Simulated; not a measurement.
Reactions of `OC1CCCC1`.

Isolated molecules relaxed with PBE0-D4/def2-TZVP; ΔE leaves out vibrations. CCSD(T)/CBS is the MP2 limit (def2-TZVPP, def2-QZVPP) plus CCSD(T) − MP2 in def2-TZVPP, frozen cores. This one scheme is used for every species, atoms too. No spin–orbit coupling; open shells (•) take unrestricted orbitals. Spin–orbit coupling would lower the free atoms: a little for C, O. One conformer a species, not always the lowest.

| reaction | CCSD(T)/CBS(def2) (kcal/mol) |
| --- | --- |
| `OC1CCCC1` → `CC(=O)C(C)C` | -2.3 |
| `OC1CCCC1` → `CC1(C)COC1` | ? |
| `OC1CCCC1` → `C=COC(C)C` | ? |
| `OC1CCCC1` → 5 C• + 10 H• + O• | 1564.2 |
| `OC1CCCC1` → `C1CCOCC1` | 4.0 |
| `OC1CCCC1` + H₂S → `SC1CCCC1` + H₂O | -8.6 |
| `OC1CCCC1` → `C=COCCC` | 20.3 |
| `OC1CCCC1` → `CC(C)=C(C)O` | 7.7 |
| `OC1CCCC1` + H₂ → `C1CCCC1` + H₂O | ? |

(1) Fill in the missing values. (An estimate is asked.)

Largest T1 diagnostic: 0.012, for `CC(=O)C(C)C`.

## Answers

(1) Computed: `OC1CCCC1` → `CC1(C)COC1`: +24.0 kcal/mol; `OC1CCCC1` → `C=COC(C)C`: +17.8 kcal/mol; `OC1CCCC1` + H₂ → `C1CCCC1` + H₂O: -22.8 kcal/mol.

Wall times of runs on species here: PBE0-D4/def2-TZVP vibrational analysis (9 runs), 0.15 s to 3.6 min each. They ran on 2 to 4 threads of AMD EPYC 7R13 or Arm Neoverse V1 (where recorded), plus one NVIDIA H100 GPU for 5 of the runs. Some shared hosts and GPUs; development build.
